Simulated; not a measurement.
Born–Oppenheimer molecular dynamics of BH8NSi (11 atoms, charge 0, multiplicity 1). It starts at the highest image of a converged band. Of that band: Neighbouring images differ by up to 1.8 eV, so the band resolves the path poorly. A vibrational analysis at the climbing image gives one clearly imaginary mode, 1440i cm⁻¹: a first-order saddle point.

Method: RKS PBE0-D4/6-31G*.

* ensemble: NVE (velocity Verlet)
* time step: 0.5 fs
* steps asked: 200
* starting velocities drawn for: 300 K
* seed: 10591

Frames 1 fs apart, positions in Å.

Velocities at 40 fs (Å/ps):

```
B 4.29 -18.84 7.18
N 2.80 -25.37 3.70
H -21.16 50.88 7.54
H -5.76 -33.51 -8.24
H 5.33 11.53 15.98
H -1.76 -3.19 11.29
Si 0.11 16.82 -5.42
H -7.94 -6.61 21.77
H -9.65 7.67 -15.59
H -49.66 41.13 -7.18
H 2.64 18.17 -2.99
```

```xyz
11
Properties=species:S:1:pos:R:3 time_fs=40 energy_less_start_eV=-1.369 T=1478
B -0.167 -0.145 0.789
N 0.275 -0.794 1.950
H -0.318 -0.786 2.769
H 1.262 -0.918 2.172
H 0.598 0.137 -0.099
H -1.346 0.107 0.617
Si -0.351 2.787 0.505
H -1.060 2.214 -0.661
H -1.397 3.373 1.386
H 0.356 4.081 0.108
H 0.518 1.877 1.056
11
Properties=species:S:1:pos:R:3 time_fs=41 energy_less_start_eV=-1.348 T=1459
B -0.162 -0.164 0.797
N 0.278 -0.819 1.954
H -0.338 -0.737 2.776
H 1.255 -0.952 2.163
H 0.603 0.146 -0.083
H -1.346 0.103 0.629
Si -0.351 2.805 0.499
H -1.068 2.207 -0.640
H -1.407 3.379 1.373
H 0.307 4.119 0.101
H 0.528 1.889 1.059
11
Properties=species:S:1:pos:R:3 time_fs=42 energy_less_start_eV=-1.334 T=1447
B -0.158 -0.183 0.803
N 0.280 -0.844 1.958
H -0.351 -0.693 2.778
H 1.248 -0.986 2.156
H 0.608 0.149 -0.067
H -1.341 0.098 0.645
Si -0.352 2.823 0.493
H -1.075 2.200 -0.622
H -1.418 3.381 1.363
H 0.259 4.151 0.092
H 0.551 1.890 1.073
11
Properties=species:S:1:pos:R:3 time_fs=43 energy_less_start_eV=-1.314 T=1430
B -0.154 -0.202 0.810
N 0.281 -0.868 1.962
H -0.354 -0.657 2.772
H 1.244 -1.021 2.151
H 0.613 0.145 -0.051
H -1.332 0.091 0.665
Si -0.353 2.842 0.487
H -1.081 2.192 -0.608
H -1.429 3.379 1.358
H 0.214 4.177 0.083
H 0.583 1.887 1.095
11
Properties=species:S:1:pos:R:3 time_fs=44 energy_less_start_eV=-1.288 T=1407
B -0.150 -0.221 0.816
N 0.280 -0.891 1.967
H -0.344 -0.630 2.758
H 1.247 -1.056 2.150
H 0.618 0.135 -0.037
H -1.319 0.083 0.686
Si -0.354 2.862 0.481
H -1.086 2.184 -0.598
H -1.440 3.374 1.358
H 0.173 4.199 0.072
H 0.616 1.886 1.120
11
Properties=species:S:1:pos:R:3 time_fs=45 energy_less_start_eV=-1.252 T=1376
B -0.145 -0.240 0.821
N 0.278 -0.913 1.972
H -0.324 -0.614 2.741
H 1.253 -1.092 2.154
H 0.623 0.118 -0.026
H -1.304 0.074 0.711
Si -0.356 2.881 0.474
H -1.090 2.175 -0.592
H -1.452 3.365 1.362
H 0.137 4.218 0.059
H 0.647 1.893 1.145
11
Properties=species:S:1:pos:R:3 time_fs=46 energy_less_start_eV=-1.205 T=1337
B -0.141 -0.259 0.826
N 0.275 -0.934 1.977
H -0.298 -0.607 2.726
H 1.259 -1.126 2.161
H 0.629 0.095 -0.017
H -1.288 0.064 0.737
Si -0.357 2.901 0.468
H -1.092 2.166 -0.590
H -1.463 3.353 1.371
H 0.106 4.235 0.043
H 0.672 1.911 1.166
11
Properties=species:S:1:pos:R:3 time_fs=47 energy_less_start_eV=-1.179 T=1315
B -0.136 -0.277 0.831
N 0.273 -0.956 1.982
H -0.272 -0.607 2.722
H 1.260 -1.159 2.170
H 0.635 0.065 -0.013
H -1.273 0.055 0.764
Si -0.359 2.920 0.463
H -1.091 2.158 -0.590
H -1.472 3.338 1.383
H 0.082 4.252 0.024
H 0.689 1.941 1.181
11
Properties=species:S:1:pos:R:3 time_fs=48 energy_less_start_eV=-1.220 T=1350
B -0.130 -0.296 0.836
N 0.271 -0.977 1.985
H -0.251 -0.612 2.734
H 1.254 -1.189 2.180
H 0.641 0.030 -0.012
H -1.262 0.047 0.791
Si -0.361 2.939 0.457
H -1.086 2.151 -0.592
H -1.480 3.320 1.397
H 0.064 4.270 0.002
H 0.696 1.985 1.190
11
Properties=species:S:1:pos:R:3 time_fs=49 energy_less_start_eV=-1.318 T=1433
B -0.124 -0.315 0.840
N 0.270 -0.998 1.988
H -0.236 -0.620 2.762
H 1.241 -1.217 2.191
H 0.648 -0.010 -0.016
H -1.255 0.041 0.818
Si -0.363 2.958 0.452
H -1.077 2.146 -0.595
H -1.483 3.299 1.411
H 0.052 4.289 -0.023
H 0.694 2.042 1.191
11
Properties=species:S:1:pos:R:3 time_fs=50 energy_less_start_eV=-1.416 T=1517
B -0.118 -0.333 0.844
N 0.269 -1.018 1.991
H -0.224 -0.634 2.799
H 1.226 -1.244 2.201
H 0.656 -0.056 -0.024
H -1.251 0.037 0.845
Si -0.365 2.977 0.448
H -1.064 2.144 -0.597
H -1.484 3.277 1.427
H 0.044 4.309 -0.050
H 0.686 2.109 1.185
11
Properties=species:S:1:pos:R:3 time_fs=51 energy_less_start_eV=-1.476 T=1569
B -0.111 -0.351 0.848
N 0.268 -1.038 1.994
H -0.211 -0.658 2.836
H 1.214 -1.271 2.212
H 0.662 -0.105 -0.035
H -1.249 0.035 0.870
Si -0.368 2.995 0.443
H -1.046 2.145 -0.599
H -1.480 3.253 1.441
H 0.041 4.328 -0.078
H 0.672 2.185 1.174
```

Of the whole run (100 fs, mean temperature of the second half 1600 K): The conserved energy stayed within 0.17 meV per atom of its start (net change 0.061 meV per atom), so the integration is sound. The kinetic energy rose, since the run started high on the potential surface and went downhill. It ends in pieces (BH4N + H4Si), so much of that is their flight and rotation, not heat. A run of 0.1 ps of so small a system gives no equilibrium averages. The orbitals stay closed-shell, which can raise the energy where a bond breaks towards radicals; this wasn't checked here.

Time of the run: 6.9 min on 1 thread of Arm Neoverse V2 (shared host), peak memory 0.12 GiB.
